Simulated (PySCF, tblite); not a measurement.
# C2H6NO2+, an ion with solvent molecules: motion, NMR shifts and spin-spin couplings, part 3 of 4

tblite 0.8.0 and PySCF 2.14.0. Atoms count from 0, parts from 1. Earlier steps stand in the parts before.

## 12. NMR shieldings: PBE0/pcSseg-1

Job settings and geometry (Å):

```
{"job": {"kind": "nmr", "xc": "PBE0", "basis": "pcSseg-1", "pop": false, "iso": false}, "charge": 1, "multiplicity": 1, "parts": [{"atoms": "0-7", "charge": 1, "multiplicity": 1}, {"atoms": "8-10", "charge": 0, "multiplicity": 1}]}
C     -0.703060    -0.020570    -0.013830
N      0.762480     0.064320     0.186610
H     -0.921950    -0.531790    -0.948310
H     -1.166170    -0.568530     0.804280
H     -1.131810     0.977910    -0.055870
H      1.171030    -0.876240     0.229750
H      1.211110     0.584810    -0.600730
H      0.974500     0.553340     1.063700
O      1.946720     1.423640    -1.879730
C      2.438620     2.005920    -2.750560
O      2.918900     2.575570    -3.601650
```

With the program's defaults for keys left out, this is: GIAO PBE0/pcSseg-1 NMR shielding, non-relativistic, gas phase.

The program printed:

```text
coarse grid: 9128 points
cycle   1  E = -284.2989117295  dE =  1.017e+00  |g| = 8.132e-01  |ddm| = 2.672e+00
cycle   2  E = -284.0979057201  dE =  2.010e-01  |g| = 1.375e+00  |ddm| = 9.708e-01
cycle   3  E = -284.4154456810  dE = -3.175e-01  |g| = 1.824e-01  |ddm| = 6.112e-01
cycle   4  E = -284.4200572055  dE = -4.612e-03  |g| = 8.783e-02  |ddm| = 1.225e-01
cycle   5  E = -284.4214522215  dE = -1.395e-03  |g| = 9.996e-03  |ddm| = 4.483e-02
cycle   6  E = -284.4214714209  dE = -1.920e-05  |g| = 3.529e-03  |ddm| = 7.449e-03
cycle   7  E = -284.4214737207  dE = -2.300e-06  |g| = 6.406e-04  |ddm| = 1.841e-03
final grid: 88056 points
cycle   8  E = -284.4678562119  dE = -1.626e-05  |g| = 1.293e-02  |ddm| = 1.770e-02
cycle   9  E = -284.4678208217  dE =  3.539e-05  |g| = 1.950e-02  |ddm| = 1.406e-02
cycle  10  E = -284.4678850342  dE = -6.421e-05  |g| = 1.805e-03  |ddm| = 8.453e-03
cycle  11  E = -284.4678856344  dE = -6.002e-07  |g| = 5.573e-04  |ddm| = 1.061e-03
cycle  12  E = -284.4678856851  dE = -5.071e-08  |g| = 1.742e-04  |ddm| = 3.308e-04
cycle  13  E = -284.4678856906  dE = -5.529e-09  |g| = 3.349e-05  |ddm| = 9.457e-05
cycle  14  E = -284.4678856908  dE = -1.962e-10  |g| = 9.673e-06  |ddm| = 1.979e-05
converged SCF energy = -284.4678856908

GIAO shielding tensors (ppm)
atom      isotropic    diamagn.    paramagn.     s11        s22        s33       span
  0 C      157.173     247.628     -90.455    140.902    141.077    189.539     48.637
  1 N      221.618     317.177     -95.559    218.459    222.902    223.493      5.034
  2 H       28.383      28.579      -0.196     24.262     26.323     34.565     10.302
  3 H       28.290      28.185       0.105     23.921     25.824     35.126     11.205
  4 H       28.383      28.446      -0.063     24.273     26.302     34.575     10.302
  5 H       27.277      28.148      -0.870     20.871     23.478     37.483     16.612
  6 H       23.406      25.299      -1.893     11.979     14.490     43.748     31.769
  7 H       27.277      27.912      -0.635     20.872     23.475     37.486     16.614
  8 O      247.760     398.852    -151.092    161.925    162.823    418.533    256.608
  9 C       59.369     260.372    -201.003    -54.641    -54.399    287.147    341.788
 10 O      197.187     396.302    -199.116     88.383     88.887    414.290    325.907
```

It took 8.3 s on 1 thread of AMD EPYC 7R43, shared host; peak memory 0.54 GiB.

In short: δ C9 127.6, C0 29.8, N1 46.1, O10 138.9, H6 8.31, H5 4.44 ppm (means over like atoms).

## 13. Spin-spin couplings: B3LYP/pcJ-1

The job, as its differences from that of step 12:

```diff
@@ -1,2 +1,2 @@
-{"job": {"kind": "nmr", "xc": "PBE0", "basis": "pcSseg-1", "pop": false, "iso": false}, "charge": 1, "multiplicity": 1, "parts": [{"atoms": "0-7", "charge": 1, "multiplicity": 1}, {"atoms": "8-10", "charge": 0, "multiplicity": 1}]}
+{"job": {"kind": "j", "xc": "B3LYP", "basis": "pcJ-1", "nuclei": 4, "iso": false}, "charge": 1, "multiplicity": 1, "parts": [{"atoms": "0-7", "charge": 1, "multiplicity": 1}, {"atoms": "8-10", "charge": 0, "multiplicity": 1}]}
 C     -0.703060    -0.020570    -0.013830
```

Level: B3LYP/pcJ-1 indirect spin-spin coupling, non-relativistic, gas phase.

The program printed:

```text
coarse grid: 9128 points
cycle   1  E = -284.6351514385  dE =  9.804e-01  |g| = 8.924e-01  |ddm| = 2.463e+00
cycle   2  E = -284.3467624387  dE =  2.884e-01  |g| = 1.599e+00  |ddm| = 1.074e+00
cycle   3  E = -284.7659342908  dE = -4.192e-01  |g| = 2.287e-01  |ddm| = 7.049e-01
cycle   4  E = -284.7727204709  dE = -6.786e-03  |g| = 1.182e-01  |ddm| = 1.541e-01
cycle   5  E = -284.7751592623  dE = -2.439e-03  |g| = 1.438e-02  |ddm| = 5.865e-02
cycle   6  E = -284.7752012273  dE = -4.197e-05  |g| = 3.953e-03  |ddm| = 1.002e-02
cycle   7  E = -284.7752041374  dE = -2.910e-06  |g| = 9.225e-04  |ddm| = 2.160e-03
final grid: 88056 points
cycle   8  E = -284.8305895829  dE = -1.270e-04  |g| = 7.769e-03  |ddm| = 1.394e-02
cycle   9  E = -284.8305789147  dE =  1.067e-05  |g| = 1.089e-02  |ddm| = 8.407e-03
cycle  10  E = -284.8305996417  dE = -2.073e-05  |g| = 1.718e-03  |ddm| = 5.139e-03
cycle  11  E = -284.8306000289  dE = -3.872e-07  |g| = 9.030e-04  |ddm| = 1.122e-03
cycle  12  E = -284.8306001463  dE = -1.174e-07  |g| = 4.108e-04  |ddm| = 5.379e-04
cycle  13  E = -284.8306001768  dE = -3.045e-08  |g| = 3.250e-05  |ddm| = 1.973e-04
cycle  14  E = -284.8306001769  dE = -1.590e-10  |g| = 1.206e-05  |ddm| = 1.920e-05
converged SCF energy = -284.8306001769

Indirect spin-spin couplings (Hz)
  i      j    bonds     total        FC       PSO       DSO        SD
  0 C    1 N    1     -5.275    -3.543    -0.675    -0.058    -0.999
  0 C    2 H    1    152.782   151.588     0.411     0.542     0.241
  0 C    3 H    1    153.222   152.038     0.419     0.526     0.239
  0 C    4 H    1    152.787   151.594     0.411     0.542     0.241
  0 C    5 H    2     -3.250    -3.406     0.650    -0.495     0.002
  0 C    6 H    2     -3.263    -3.383     0.512    -0.369    -0.024
  0 C    7 H    2     -3.246    -3.402     0.650    -0.496     0.002
  0 C    8 O   99      0.385     0.396    -0.003    -0.010     0.001
  1 N    2 H    2     -0.495    -0.402    -0.241     0.126     0.022
  1 N    3 H    2      0.116     0.180    -0.227     0.136     0.027
  1 N    4 H    2     -0.492    -0.399    -0.241     0.126     0.022
  1 N    5 H    1    -78.928   -77.022    -1.709    -0.212     0.014
  1 N    6 H    1    -80.258   -78.923    -1.017    -0.281    -0.037
  1 N    7 H    1    -78.956   -77.049    -1.709    -0.212     0.014
  1 N    8 O   99     10.282    10.313    -0.103     0.016     0.056
  1 N    9 C   99     -2.338    -2.269    -0.057     0.020    -0.033
  2 H    6 H    3      3.098     3.222     0.438    -0.562         -
  3 H    6 H    3     15.650    15.680     3.411    -3.441         -
  3 H    8 O   99     -0.988    -0.980    -0.100     0.102    -0.010
  4 H    6 H    3      2.972     3.097     0.462    -0.587         -
  5 H    6 H    2    -13.470   -13.486     3.967    -3.951         -
  5 H    8 O   99      1.079     1.101     0.016     0.001    -0.038
  6 H    7 H    2    -13.433   -13.449     3.974    -3.957         -
  6 H    8 O   99     13.180    13.001     1.199    -0.725    -0.295
  6 H    9 C   99     -2.054    -2.813     1.071    -0.312         -
  6 H   10 O   99     -0.770     0.067    -1.004     0.167         -
  7 H    8 O   99      1.064     1.086     0.014     0.003    -0.038
  8 O    9 C    1      0.422    -3.116     5.364    -0.094    -1.733
  8 O   10 O    2      3.101    -6.850     3.845    -0.093     6.199
```

It took 20 s on 1 thread of AMD EPYC 7R43, shared host; peak memory 0.79 GiB.

In short: J(C0,H3) 153.2 Hz, J(C0,H2) 152.8 Hz, J(N1,H6) -80.3 Hz (means over like pairs).

## 14. Nuclear shieldings: PBE0/pcSseg-1

Job settings and geometry (Å):

```
{"job": {"kind": "nmr", "xc": "PBE0", "basis": "pcSseg-1", "pop": false, "iso": false}, "charge": 1, "multiplicity": 1, "parts": [{"atoms": "0-7", "charge": 1, "multiplicity": 1}, {"atoms": "8-10", "charge": 0, "multiplicity": 1}]}
C     -0.679030    -0.002990    -0.038650
N      0.788900     0.101790     0.127440
H     -0.911940    -0.520710    -0.965990
H     -1.119260    -0.553230     0.790740
H     -1.120720     0.989910    -0.074600
H      1.205200    -0.834150     0.168890
H      1.229770     0.635400    -0.684520
H      1.009410     0.591760     1.000530
O      1.889850     1.368730    -1.792670
C      2.386640     1.950230    -2.665670
O      2.870030     2.516400    -3.515160
```

Level: GIAO PBE0/pcSseg-1 NMR shielding, non-relativistic, gas phase.

The program printed:

```text
coarse grid: 9128 points
cycle   1  E = -284.2973575618  dE =  1.049e+00  |g| = 8.037e-01  |ddm| = 2.679e+00
cycle   2  E = -284.0863350132  dE =  2.110e-01  |g| = 1.387e+00  |ddm| = 9.738e-01
cycle   3  E = -284.4096890658  dE = -3.234e-01  |g| = 2.060e-01  |ddm| = 6.271e-01
cycle   4  E = -284.4160538505  dE = -6.365e-03  |g| = 8.330e-02  |ddm| = 1.309e-01
cycle   5  E = -284.4173115085  dE = -1.258e-03  |g| = 9.186e-03  |ddm| = 4.295e-02
cycle   6  E = -284.4173278866  dE = -1.638e-05  |g| = 3.417e-03  |ddm| = 7.240e-03
cycle   7  E = -284.4173301371  dE = -2.250e-06  |g| = 5.979e-04  |ddm| = 1.843e-03
final grid: 88056 points
cycle   8  E = -284.4630135409  dE = -1.737e-05  |g| = 1.225e-02  |ddm| = 1.781e-02
cycle   9  E = -284.4629780372  dE =  3.550e-05  |g| = 1.900e-02  |ddm| = 1.362e-02
cycle  10  E = -284.4630391348  dE = -6.110e-05  |g| = 2.409e-03  |ddm| = 8.471e-03
cycle  11  E = -284.4630401853  dE = -1.050e-06  |g| = 6.078e-04  |ddm| = 1.335e-03
cycle  12  E = -284.4630402491  dE = -6.384e-08  |g| = 1.441e-04  |ddm| = 3.498e-04
cycle  13  E = -284.4630402531  dE = -3.946e-09  |g| = 2.808e-05  |ddm| = 8.146e-05
cycle  14  E = -284.4630402532  dE = -1.312e-10  |g| = 9.549e-06  |ddm| = 1.753e-05
converged SCF energy = -284.4630402532

GIAO shielding tensors (ppm)
atom      isotropic    diamagn.    paramagn.     s11        s22        s33       span
  0 C      157.803     247.409     -89.606    141.620    142.148    189.640     48.020
  1 N      220.711     317.032     -96.322    215.530    223.150    223.452      7.922
  2 H       28.491      28.566      -0.074     24.337     26.454     34.684     10.347
  3 H       28.334      28.285       0.049     23.916     25.855     35.231     11.315
  4 H       28.492      28.441       0.050     24.345     26.438     34.693     10.349
  5 H       27.604      28.437      -0.833     21.221     23.967     37.625     16.405
  6 H       20.564      22.755      -2.191      6.811      9.003     45.880     39.069
  7 H       27.603      28.221      -0.618     21.221     23.964     37.625     16.404
  8 O      246.915     398.375    -151.460    159.866    161.796    419.082    259.216
  9 C       60.835     260.533    -199.698    -52.464    -52.046    287.016    339.479
 10 O      192.484     396.053    -203.569     81.338     82.100    414.014    332.676
```

Wall time 8.3 s (1 thread of AMD EPYC 7R43, shared host); peak memory 0.55 GiB.

In short: δ C9 126.1, C0 29.1, N1 47.0, O10 143.6, H6 11.15, H5 4.11 ppm (means over like atoms).

## 15. J couplings: B3LYP/pcJ-1

The job, as its differences from that of step 14:

```diff
@@ -1,2 +1,2 @@
-{"job": {"kind": "nmr", "xc": "PBE0", "basis": "pcSseg-1", "pop": false, "iso": false}, "charge": 1, "multiplicity": 1, "parts": [{"atoms": "0-7", "charge": 1, "multiplicity": 1}, {"atoms": "8-10", "charge": 0, "multiplicity": 1}]}
+{"job": {"kind": "j", "xc": "B3LYP", "basis": "pcJ-1", "nuclei": 4, "iso": false}, "charge": 1, "multiplicity": 1, "parts": [{"atoms": "0-7", "charge": 1, "multiplicity": 1}, {"atoms": "8-10", "charge": 0, "multiplicity": 1}]}
 C     -0.679030    -0.002990    -0.038650
```

With the program's defaults for keys left out, this is: B3LYP/pcJ-1 indirect spin-spin coupling, non-relativistic, gas phase.

The program printed:

```text
coarse grid: 9128 points
cycle   1  E = -284.6324168294  dE =  1.011e+00  |g| = 8.842e-01  |ddm| = 2.469e+00
cycle   2  E = -284.3313062502  dE =  3.011e-01  |g| = 1.614e+00  |ddm| = 1.080e+00
cycle   3  E = -284.7583007050  dE = -4.270e-01  |g| = 2.584e-01  |ddm| = 7.254e-01
cycle   4  E = -284.7678140844  dE = -9.513e-03  |g| = 1.126e-01  |ddm| = 1.649e-01
cycle   5  E = -284.7700252977  dE = -2.211e-03  |g| = 1.409e-02  |ddm| = 5.643e-02
cycle   6  E = -284.7700660882  dE = -4.079e-05  |g| = 3.838e-03  |ddm| = 9.992e-03
cycle   7  E = -284.7700690005  dE = -2.912e-06  |g| = 8.026e-04  |ddm| = 2.200e-03
final grid: 88056 points
cycle   8  E = -284.8248477820  dE = -1.289e-04  |g| = 7.505e-03  |ddm| = 1.416e-02
cycle   9  E = -284.8248358265  dE =  1.196e-05  |g| = 1.096e-02  |ddm| = 8.522e-03
cycle  10  E = -284.8248568094  dE = -2.098e-05  |g| = 2.548e-03  |ddm| = 5.544e-03
cycle  11  E = -284.8248578298  dE = -1.020e-06  |g| = 9.395e-04  |ddm| = 1.529e-03
cycle  12  E = -284.8248579614  dE = -1.316e-07  |g| = 3.678e-04  |ddm| = 5.281e-04
cycle  13  E = -284.8248579857  dE = -2.431e-08  |g| = 3.048e-05  |ddm| = 1.758e-04
cycle  14  E = -284.8248579858  dE = -1.281e-10  |g| = 1.341e-05  |ddm| = 1.849e-05
converged SCF energy = -284.8248579858

Indirect spin-spin couplings (Hz)
  i      j    bonds     total        FC       PSO       DSO        SD
  0 C    1 N    1     -5.373    -3.629    -0.683    -0.059    -1.002
  0 C    2 H    1    151.685   150.460     0.437     0.552     0.235
  0 C    3 H    1    152.940   151.734     0.436     0.534     0.236
  0 C    4 H    1    151.683   150.458     0.437     0.552     0.235
  0 C    5 H    2     -3.310    -3.474     0.642    -0.482     0.005
  0 C    6 H    2     -3.091    -3.189     0.432    -0.294    -0.039
  0 C    7 H    2     -3.309    -3.473     0.642    -0.483     0.005
  0 C    8 O   99      0.667     0.682    -0.008    -0.008     0.002
  0 C    9 C   99     -0.173    -0.183     0.054    -0.042    -0.002
  1 N    2 H    2     -0.637    -0.534    -0.245     0.121     0.021
  1 N    3 H    2      0.336     0.398    -0.227     0.135     0.030
  1 N    4 H    2     -0.631    -0.528    -0.246     0.121     0.021
  1 N    5 H    1    -77.685   -75.688    -1.787    -0.224     0.014
  1 N    6 H    1    -77.085   -76.025    -0.680    -0.340    -0.040
  1 N    7 H    1    -77.712   -75.715    -1.786    -0.224     0.014
  1 N    8 O   99     17.793    17.849    -0.140     0.017     0.067
  1 N    9 C   99     -4.098    -3.987    -0.085     0.024    -0.050
  2 H    6 H    3      2.988     3.083     0.262    -0.358         -
  3 H    6 H    3     15.052    15.051     3.201    -3.201         -
  3 H    8 O   99     -1.644    -1.635    -0.114     0.116    -0.011
  4 H    6 H    3      2.882     2.979     0.283    -0.380         -
  5 H    6 H    2    -12.650   -12.699     3.491    -3.442         -
  5 H    8 O   99      1.915     1.941     0.012     0.009    -0.047
  6 H    7 H    2    -12.616   -12.665     3.496    -3.447         -
  6 H    8 O   99     18.046    17.724     1.536    -0.853    -0.362
  6 H    9 C   99     -3.279    -4.423     1.642    -0.499         -
  6 H   10 O   99     -1.123     0.189    -1.534     0.222         -
  7 H    8 O   99      1.904     1.930     0.010     0.010    -0.047
  8 O    9 C    1     -0.630    -4.413     5.427    -0.100    -1.544
  8 O   10 O    2      2.740    -6.956     3.712    -0.091     6.075
```

Wall time 20 s (1 thread of AMD EPYC 7R43, shared host); peak memory 0.79 GiB.

In short: J(C0,H3) 152.9 Hz, J(C0,H2) 151.7 Hz, J(N1,H5) -77.7 Hz (means over like pairs).

## 16. Nuclear shieldings: PBE0/pcSseg-1

Job settings and geometry (Å):

```
{"job": {"kind": "nmr", "xc": "PBE0", "basis": "pcSseg-1", "pop": false, "iso": false}, "charge": 1, "multiplicity": 1, "parts": [{"atoms": "0-7", "charge": 1, "multiplicity": 1}, {"atoms": "8-10", "charge": 0, "multiplicity": 1}]}
C     -0.641270     0.021710    -0.072310
N      0.825850     0.122700     0.099060
H     -0.867270    -0.498900    -0.999830
H     -1.100310    -0.523860     0.749640
H     -1.075790     1.017800    -0.109510
H      1.235510    -0.814140     0.146130
H      1.276510     0.684800    -0.757890
H      1.040950     0.605390     0.975670
O      1.777720     1.322910    -1.735190
C      2.306340     1.901230    -2.598760
O      2.821460     2.459890    -3.431760
```

Level: GIAO PBE0/pcSseg-1 NMR shielding, non-relativistic, gas phase.

The program printed:

```text
coarse grid: 9128 points
cycle   1  E = -284.2826422090  dE =  1.102e+00  |g| = 7.921e-01  |ddm| = 2.694e+00
cycle   2  E = -284.0529732635  dE =  2.297e-01  |g| = 1.415e+00  |ddm| = 9.832e-01
cycle   3  E = -284.3901673959  dE = -3.372e-01  |g| = 2.350e-01  |ddm| = 6.524e-01
cycle   4  E = -284.3989201508  dE = -8.753e-03  |g| = 7.850e-02  |ddm| = 1.416e-01
cycle   5  E = -284.4000366628  dE = -1.117e-03  |g| = 8.716e-03  |ddm| = 4.066e-02
cycle   6  E = -284.4000516021  dE = -1.494e-05  |g| = 3.181e-03  |ddm| = 7.071e-03
cycle   7  E = -284.4000537498  dE = -2.148e-06  |g| = 4.781e-04  |ddm| = 1.876e-03
final grid: 88056 points
cycle   8  E = -284.4480857767  dE = -1.928e-05  |g| = 1.295e-02  |ddm| = 1.725e-02
cycle   9  E = -284.4480451339  dE =  4.064e-05  |g| = 2.025e-02  |ddm| = 1.448e-02
cycle  10  E = -284.4481143309  dE = -6.920e-05  |g| = 2.433e-03  |ddm| = 8.989e-03
cycle  11  E = -284.4481154089  dE = -1.078e-06  |g| = 5.815e-04  |ddm| = 1.336e-03
cycle  12  E = -284.4481154676  dE = -5.867e-08  |g| = 1.503e-04  |ddm| = 3.461e-04
cycle  13  E = -284.4481154719  dE = -4.255e-09  |g| = 2.805e-05  |ddm| = 8.502e-05
cycle  14  E = -284.4481154720  dE = -1.313e-10  |g| = 9.899e-06  |ddm| = 1.836e-05
converged SCF energy = -284.4481154720

GIAO shielding tensors (ppm)
atom      isotropic    diamagn.    paramagn.     s11        s22        s33       span
  0 C      158.326     247.115     -88.789    141.849    143.483    189.645     47.796
  1 N      220.091     317.569     -97.478    212.201    223.919    224.152     11.951
  2 H       28.666      28.591       0.075     24.502     26.672     34.823     10.321
  3 H       28.377      28.405      -0.027     23.914     25.883     35.335     11.421
  4 H       28.666      28.478       0.187     24.506     26.664     34.828     10.322
  5 H       28.118      28.986      -0.869     21.834     24.554     37.965     16.132
  6 H       16.063      19.072      -3.009     -1.024      0.922     48.290     49.314
  7 H       28.116      28.797      -0.681     21.832     24.553     37.965     16.133
  8 O      248.457     396.800    -148.343    160.958    164.844    419.568    258.610
  9 C       63.160     260.525    -197.365    -48.911    -48.177    286.567    335.477
 10 O      185.022     395.577    -210.555     70.250     71.559    413.258    343.008
```

Wall time 8 s (1 thread of AMD EPYC 7R43, shared host); peak memory 0.54 GiB.

In short: δ C9 123.8, C0 28.6, N1 47.6, O10 151.1, H6 15.65, H5 3.60 ppm (means over like atoms).

## 17. Indirect couplings: B3LYP/pcJ-1

The job, as its differences from that of step 16:

```diff
@@ -1,2 +1,2 @@
-{"job": {"kind": "nmr", "xc": "PBE0", "basis": "pcSseg-1", "pop": false, "iso": false}, "charge": 1, "multiplicity": 1, "parts": [{"atoms": "0-7", "charge": 1, "multiplicity": 1}, {"atoms": "8-10", "charge": 0, "multiplicity": 1}]}
+{"job": {"kind": "j", "xc": "B3LYP", "basis": "pcJ-1", "nuclei": 4, "iso": false}, "charge": 1, "multiplicity": 1, "parts": [{"atoms": "0-7", "charge": 1, "multiplicity": 1}, {"atoms": "8-10", "charge": 0, "multiplicity": 1}]}
 C     -0.641270     0.021710    -0.072310
```

Method: B3LYP/pcJ-1 indirect spin-spin coupling, non-relativistic, gas phase.

The program printed:

```text
coarse grid: 9128 points
cycle   1  E = -284.6161109361  dE =  1.063e+00  |g| = 8.740e-01  |ddm| = 2.482e+00
cycle   2  E = -284.2910921126  dE =  3.250e-01  |g| = 1.646e+00  |ddm| = 1.091e+00
cycle   3  E = -284.7362060052  dE = -4.451e-01  |g| = 2.954e-01  |ddm| = 7.558e-01
cycle   4  E = -284.7495188767  dE = -1.331e-02  |g| = 1.060e-01  |ddm| = 1.784e-01
cycle   5  E = -284.7514727670  dE = -1.954e-03  |g| = 1.437e-02  |ddm| = 5.358e-02
cycle   6  E = -284.7515151560  dE = -4.239e-05  |g| = 3.867e-03  |ddm| = 1.020e-02
cycle   7  E = -284.7515183295  dE = -3.174e-06  |g| = 6.490e-04  |ddm| = 2.376e-03
final grid: 88056 points
cycle   8  E = -284.8086902727  dE = -1.317e-04  |g| = 7.911e-03  |ddm| = 1.420e-02
cycle   9  E = -284.8086762234  dE =  1.405e-05  |g| = 1.182e-02  |ddm| = 9.017e-03
cycle  10  E = -284.8087003950  dE = -2.417e-05  |g| = 2.361e-03  |ddm| = 5.800e-03
cycle  11  E = -284.8087012372  dE = -8.422e-07  |g| = 9.807e-04  |ddm| = 1.461e-03
cycle  12  E = -284.8087013803  dE = -1.431e-07  |g| = 3.799e-04  |ddm| = 5.564e-04
cycle  13  E = -284.8087014068  dE = -2.651e-08  |g| = 2.967e-05  |ddm| = 1.863e-04
cycle  14  E = -284.8087014069  dE = -1.185e-10  |g| = 1.414e-05  |ddm| = 1.963e-05
converged SCF energy = -284.8087014069

Indirect spin-spin couplings (Hz)
  i      j    bonds     total        FC       PSO       DSO        SD
  0 C    1 N    1     -5.286    -3.544    -0.681    -0.061    -1.000
  0 C    2 H    1    150.001   148.728     0.477     0.570     0.226
  0 C    3 H    1    152.200   150.958     0.460     0.545     0.237
  0 C    4 H    1    150.008   148.735     0.477     0.570     0.226
  0 C    5 H    2     -3.350    -3.527     0.635    -0.470     0.012
  0 C    6 H    2     -2.959    -3.019     0.254    -0.131    -0.063
  0 C    7 H    2     -3.350    -3.527     0.635    -0.470     0.012
  0 C    8 O   99      1.233     1.250    -0.009    -0.009     0.002
  0 C    9 C   99     -0.348    -0.359     0.061    -0.047    -0.002
  1 N    2 H    2     -0.918    -0.799    -0.252     0.113     0.020
  1 N    3 H    2      0.599     0.663    -0.234     0.138     0.031
  1 N    4 H    2     -0.915    -0.796    -0.252     0.114     0.020
  1 N    5 H    1    -76.124   -73.973    -1.913    -0.237    -0.002
  1 N    6 H    1    -66.540   -65.883    -0.157    -0.443    -0.057
  1 N    7 H    1    -76.144   -73.993    -1.912    -0.237    -0.002
  1 N    8 O   99     28.626    28.702    -0.162     0.019     0.067
  1 N    9 C   99     -6.890    -6.721    -0.126     0.027    -0.070
  1 N   10 O   99      0.157     0.048     0.094    -0.016     0.031
  2 H    6 H    3      2.753     2.818    -0.119     0.053         -
  2 H    8 O   99     -0.174    -0.161     0.064    -0.067    -0.010
  3 H    6 H    3     13.253    13.223     2.796    -2.766         -
  3 H    8 O   99     -2.220    -2.215    -0.126     0.132    -0.011
  4 H    6 H    3      2.715     2.781    -0.110     0.044         -
  4 H    8 O   99     -0.169    -0.156     0.063    -0.066    -0.010
  5 H    6 H    2    -10.243   -10.318     2.668    -2.594         -
  5 H    8 O   99      2.941     2.970    -0.003     0.032    -0.058
  6 H    7 H    2    -10.218   -10.293     2.673    -2.598         -
  6 H    8 O   99     10.065     9.767     1.737    -0.981    -0.458
  6 H    9 C   99     -2.712    -4.488     2.589    -0.813         -
  6 H   10 O   99     -1.619     0.505    -2.432     0.308         -
  7 H    8 O   99      2.930     2.958    -0.004     0.033    -0.057
  8 O    9 C    1     -0.973    -5.044     5.470    -0.108    -1.290
  8 O   10 O    2      2.124    -7.272     3.561    -0.089     5.924
```

Wall time 19 s (1 thread of AMD EPYC 7R43, shared host); peak memory 0.79 GiB.

In short: J(C0,H3) 152.2 Hz, J(C0,H2) 150.0 Hz, J(N1,H5) -76.1 Hz (means over like pairs).

(Part 3 of 4 ends here.)
